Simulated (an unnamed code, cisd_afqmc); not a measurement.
Species: C₂H₂Cl, charge 0, doublet. C2H2Cl (SMILES [CH]=CCl, doublet).
B3LYP-D3(BJ)/def2-TZVP minimum from the unnamed code:
```
C
C 1 1.2939
H 2 1.0745 1 142.67
H 1 1.0812 2 125.45 3 180.00
Cl 1 1.7731 4 111.99 2 -180.00
```
Charge 0, spin multiplicity 2.

Atomisation energy term by term, kcal/mol (programs: unnamed code, cisd_afqmc). UHF or UKS for unpaired electrons; spin-orbit terms are left out. Correlated methods leave the cores frozen. Rows without X2C or -DK are non-relativistic. The Monte Carlo rows (phaseless AFQMC, CISD trial, step 0.005/hartree) carry one-sigma bars that omit the constraint's bias. Outlying blocks are dropped, and bars are widened where a walk drifts. Over all cases where full CI ran beside it in this data, AFQMC minus full CI had a median of +0.1 mEh and passed +0.4 mEh in a tenth of the cases. CBS(X,Y): correlation extrapolated as X^-3, Hartree-Fock from the larger set (Q,5: extrapolated as (X+1)exp(-9√X)). A bracket is a step between two methods taken in the basis named. 'core' is core correlation in cc-pwCVTZ (1s frozen past Ne), 'X2C' scalar relativity in cc-pVTZ-DK, both at CCSD(T). Where a partner has so few electrons that a lower coupled-cluster level is exact, that level stands in. The UHF reference of C2H2Cl ([CH]=CCl, doublet) is spin-contaminated (<S^2> up to 0.20 over the pure value in the sets run).

```json
[
 {"term": "Hartree-Fock", "basis": "CBS(cc-pV(Q+d)Z,cc-pV(5+d)Z)", "kcal/mol": "307.05"},
 {"term": "CCSD correlation", "basis": "CBS(cc-pV(Q+d)Z,cc-pV(5+d)Z)", "kcal/mol": "105.42"},
 {"term": "(T)", "basis": "CBS(cc-pV(Q+d)Z,cc-pV(5+d)Z)", "kcal/mol": "9.85"},
 {"term": "CCSDT(Q) - CCSD(T)", "basis": "cc-pV(D+d)Z", "kcal/mol": "0.96"},
 {"term": "core correlation", "basis": "cc-pwCVTZ", "kcal/mol": "2.23"},
 {"term": "scalar relativity", "basis": "X2C, cc-pVTZ-DK", "kcal/mol": "-0.48"},
 {"term": "minus zero-point energy", "basis": "B3LYP-D3(BJ)/def2-TZVP, harmonic", "kcal/mol": "-18.05"},
 {"term": "sum: D0", "basis": "", "kcal/mol": "407.0"}
]
```

The step beyond CCSD(T) by other levels: AFQMC/CISD in cc-pV(D+d)Z 0.97 ± 0.27 kcal/mol.
